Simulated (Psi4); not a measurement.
**CCSD/def2-SVP run of C4H10O (2-methoxypropane)**

Aim: the energy change on altering one bond length of C4H10O (2-methoxypropane) at CCSD/def2-SVP, from 2 runs. 

The results are computed with Psi4 1.11.

## Step 1: The system as given

C4H10O has 15 atoms, charge 0, and is taken as a singlet. As SMILES, `COC(C)C`. Geometry: relaxed at PBE0-D4/def2-TZVP. This is one conformer, not always the lowest.

Bond lengths: C1–O2 1.399 Å, O2–C3 1.415 Å, C3–C4 1.519 Å, C3–C5 1.512 Å, C1–H6 1.097 Å, C1–H7 1.100 Å, C1–H8 1.091 Å, C3–H9 1.103 Å, C4–H10 1.092 Å, C4–H11 1.093 Å, C4–H12 1.092 Å, C5–H13 1.092 Å, C5–H14 1.093 Å, C5–H15 1.091 Å. Some angles: C1–O2–C3 114.5°, O2–C3–C4 112.1°, O2–C3–C5 106.5°, C4–C3–C5 111.9°, O2–C1–H6 112.7°, O2–C1–H7 111.4°, O2–C1–H8 107.3°, O2–C3–H9 108.3°, C4–C3–H9 108.8°, C5–C3–H9 109.1°.

## Step 2: The energy at CCSD/def2-SVP

c4h10o.py

```python
import psi4

psi4.set_memory(1600000000)
psi4.set_num_threads(1)
psi4.core.set_output_file('run.log', False)

mol = psi4.geometry("""
0 1
C     -2.96125753    -0.55518264     2.38793352
O     -2.06278724    -0.58167660    -0.09847363
C      0.29560986     0.63373855    -0.43639445
C      2.46046121    -0.87528335     0.69422869
C      0.61886641     1.01383807    -3.24978091
H     -1.82290541    -1.72945845     3.66315850
H     -3.01751468     1.37570172     3.15410408
H     -4.87953742    -1.30793614     2.35374837
H      0.21382251     2.49511879     0.49799953
H      4.25532308     0.08887382     0.36159909
H      2.55213182    -2.74482720    -0.17929721
H      2.25336612    -1.11737616     2.73231721
H      2.37754003     2.01469371    -3.65367208
H      0.67147638    -0.81345151    -4.21044209
H     -0.95457625     2.10322738    -4.01702862
units au
symmetry c1
no_reorient
no_com
""")

psi4.set_options(dict(basis='def2-SVP', puream=True, e_convergence=1e-09, d_convergence=1e-08, scf_type='pk', num_frozen_docc=5))

e_tot, wfn = psi4.energy("ccsd", molecule=mol, return_wfn=True)
print('E =', round(e_tot, 9))
```

Started as:

```sh
$ python c4h10o.py
```

run.log:

```text
[...]
  Running in c1 symmetry.
[...]
  Nuclear repulsion =  197.340326879945025
[...]
  Multiplicity = 1
[...]
  Nalpha       = 21
  Nbeta        = 21
[...]
    Number of basis functions: 120
[...]
   @RHF iter   1:  -231.83218170340530   -5.31487e-01   3.86523e-03 DIIS/ADIIS
[...]
   @RHF iter  11:  -231.97310415354679   -6.11067e-12   5.34918e-09 DIIS
[...]
    Orbital Energies [Eh]
    ---------------------
    Doubly Occupied:
       1A    -20.539017     2A    -11.275678     3A    -11.273038
       4A    -11.218565     5A    -11.213962     6A     -1.357058
       7A     -1.044383     8A     -0.933351     9A     -0.902375
      10A     -0.784113    11A     -0.673372    12A     -0.639507
      13A     -0.636742    14A     -0.590101    15A     -0.549664
      16A     -0.541908    17A     -0.527825    18A     -0.499943
      19A     -0.491617    20A     -0.458947    21A     -0.414216
[...]
  @RHF Final Energy:  -231.97310415354679
   => Energetics <=
    Nuclear Repulsion Energy =            197.3403268799450245
    One-Electron Energy =                -705.4960924779902598
    Two-Electron Energy =                 276.1826614444984784
    Total Energy =                       -231.9731041535467853
[...]
 Multipole Moments:
 ------------------------------------------------------------------------------------
     Multipole            Electronic (a.u.)      Nuclear  (a.u.)        Total (a.u.)
 ------------------------------------------------------------------------------------
 L = 1.  Multiply by 2.5417464519 to convert [e a0] to [Debye]
 Dipole X            :         12.6735462          -12.3710920            0.3024542
 Dipole Y            :          3.2211630           -2.9861831            0.2349799
 Dipole Z            :          4.1394975           -3.7093812            0.4301164
 Magnitude           :                                                    0.5759290
[...]
      * MP2 total energy                      = -232.737095494496572
[...]
      * CCSD total energy                     = -232.800653087673226
```

The script printed:

```text
E = -232.800653088
```

It took 83 s on 1 thread of Intel Xeon 6975P-C (Granite Rapids), shared host; peak memory 1.6 GiB.

## Step 3: The distorted shape, same level

job.json

```json
{
 "schema_name": "qcschema_input",
 "schema_version": 1,
 "molecule": {
  "schema_name": "qcschema_molecule",
  "schema_version": 2,
  "symbols": ["C", "O", "C", "C", "C", "H", "H", "H", "H", "H", "H", "H", "H", "H", "H"],
  "geometry": [-4.04365675, 0.19930941, 1.82263518, -3.14518646, 0.17281545, -0.66377197, -0.78678936, 1.38823061, -1.0016928, 2.46046121, -0.87528335, 0.69422869, -0.46353281, 1.76833012, -3.81507926, -2.90530463, -0.9749664, 3.09786016, -4.0999139, 2.13019377, 2.58880574, -5.96193663, -0.55344409, 1.78845003, -0.86857671, 3.24961084, -0.06729882, 4.25532308, 0.08887382, 0.36159909, 2.55213182, -2.7448272, -0.17929721, 2.25336612, -1.11737616, 2.73231721, 1.29514081, 2.76918577, -4.21897042, -0.41092284, -0.05895946, -4.77574043, -2.03697547, 2.85771943, -4.58232696],
  "molecular_charge": 0,
  "molecular_multiplicity": 1,
  "fix_symmetry": "c1",
  "fix_com": true,
  "fix_orientation": true
 },
 "driver": "energy",
 "model": {
  "method": "ccsd",
  "basis": "def2-SVP"
 },
 "keywords": {
  "puream": true,
  "e_convergence": 1e-09,
  "d_convergence": 1e-08,
  "scf_type": "pk",
  "num_frozen_docc": 5
 }
}
```

Started as:

```sh
$ psi4 --qcschema job.json -n 1 --memory 1600MB
```

stdout:

```text
[...]
  Running in c1 symmetry.
[...]
  Nuclear repulsion =  183.732700263645683
[...]
  Multiplicity = 1
[...]
  Nalpha       = 21
  Nbeta        = 21
[...]
    Number of basis functions: 120
[...]
   @RHF iter   1:  -231.72605224643803   -1.20212e+00   3.79816e-03 ADIIS/DIIS
[...]
   @RHF iter  12:  -231.86372193189627   -2.51816e-11   8.82877e-09 DIIS
[...]
    Orbital Energies [Eh]
    ---------------------
    Doubly Occupied:
       1A    -20.560081     2A    -11.328600     3A    -11.277695
       4A    -11.248504     5A    -11.224155     6A     -1.367224
       7A     -1.015403     8A     -0.908558     9A     -0.894759
      10A     -0.798012    11A     -0.669164    12A     -0.636563
      13A     -0.629836    14A     -0.573250    15A     -0.540553
      16A     -0.538327    17A     -0.534565    18A     -0.513975
      19A     -0.483744    20A     -0.464849    21A     -0.337808
[...]
  @RHF Final Energy:  -231.86372193189627
   => Energetics <=
    Nuclear Repulsion Energy =            183.7327002636456825
    One-Electron Energy =                -678.1016009319987461
    Two-Electron Energy =                 262.5051787364567417
    Total Energy =                       -231.8637219318962934
[...]
 Multipole Moments:
 ------------------------------------------------------------------------------------
     Multipole            Electronic (a.u.)      Nuclear  (a.u.)        Total (a.u.)
 ------------------------------------------------------------------------------------
 L = 1.  Multiply by 2.5417464519 to convert [e a0] to [Debye]
 Dipole X            :         48.1384143          -48.0902663            0.0481480
 Dipole Y            :        -21.5687612           21.9120547            0.3432934
 Dipole Z            :         22.6831886          -22.3642265            0.3189621
 Magnitude           :                                                    0.4710684
[...]
      * MP2 total energy                      = -232.638573406177585
[...]
      * CCSD total energy                     = -232.704263706912513
[...]
```

The result, in JSON:

```text
{
 "driver": "energy",
 "model": {
  "method": "ccsd",
  "basis": "def2-SVP"
 },
 "success": true,
 "return_result": -232.7042637069125,
 "properties": {
  "calcinfo_nbasis": 120,
  "calcinfo_nmo": 120,
  "calcinfo_nalpha": 21,
  "calcinfo_nbeta": 21,
  "calcinfo_natom": 15,
  "nuclear_repulsion_energy": 183.73270026364568,
  "return_energy": -232.7042637069125,
  "scf_one_electron_energy": -678.1016009319987,
  "scf_two_electron_energy": 262.50517873645674,
  "scf_dipole_moment": [0.04814804081777879, 0.3432934358478015, 0.3189621192127312],
  "scf_total_energy": -231.86372193189627,
  "scf_iterations": 12,
  "mp2_same_spin_correlation_energy": -0.17575236163212182,
  "mp2_opposite_spin_correlation_energy": -0.5990991126483488,
  "mp2_singles_energy": -1.174744214190291e-27,
  "mp2_doubles_energy": -0.7748514742804706,
  "mp2_correlation_energy": -0.7748514742804706,
  "mp2_total_energy": -232.63857340617758,
  "ccsd_same_spin_correlation_energy": -0.15914211989203964,
  "ccsd_opposite_spin_correlation_energy": -0.6813996551233454,
  "ccsd_singles_energy": 0.0,
  "ccsd_doubles_energy": -0.8405417750153851,
  "ccsd_correlation_energy": -0.8405417750153851,
  "ccsd_total_energy": -232.7042637069125,
  "ccsd_iterations": 17
 }
}
```

It took 85 s on 1 thread of Intel Xeon 6975P-C (Granite Rapids), shared host; peak memory 1.6 GiB.

## Step 4: Summary of results

Level: CCSD/def2-SVP, 5 core orbitals frozen.

| quantity | value |
| --- | --- |
| first shape: total energy | -232.80065 Eh |
| first shape: HOMO energy (Hartree–Fock orbitals) | -11.27 eV |
| first shape: LUMO energy (Hartree–Fock orbitals) | 4.77 eV |
| first shape: HOMO–LUMO gap (Hartree–Fock orbitals) | 16.04 eV |
| first shape: correlation energy (5 core orbitals frozen) | -827.5 mEh |
| first shape: T1 diagnostic | 0.009 |
| distorted shape: total energy | -232.70426 Eh |
| distorted shape: HOMO energy (Hartree–Fock orbitals) | -9.19 eV |
| distorted shape: LUMO energy (Hartree–Fock orbitals) | 3.90 eV |
| distorted shape: HOMO–LUMO gap (Hartree–Fock orbitals) | 13.09 eV |
| distorted shape: correlation energy (5 core orbitals frozen) | -840.5 mEh |
| distorted shape: T1 diagnostic | 0.012 |
| energy change with the C3–C4 bond stretched from 1.519 to 2.279 Å | 2.623 eV |

In words: With the C3–C4 bond stretched from 1.519 to 2.279 Å the energy rises by 2.62 eV (60 kcal/mol). The first shape isn't relaxed at this level, so the change isn't measured from a minimum.
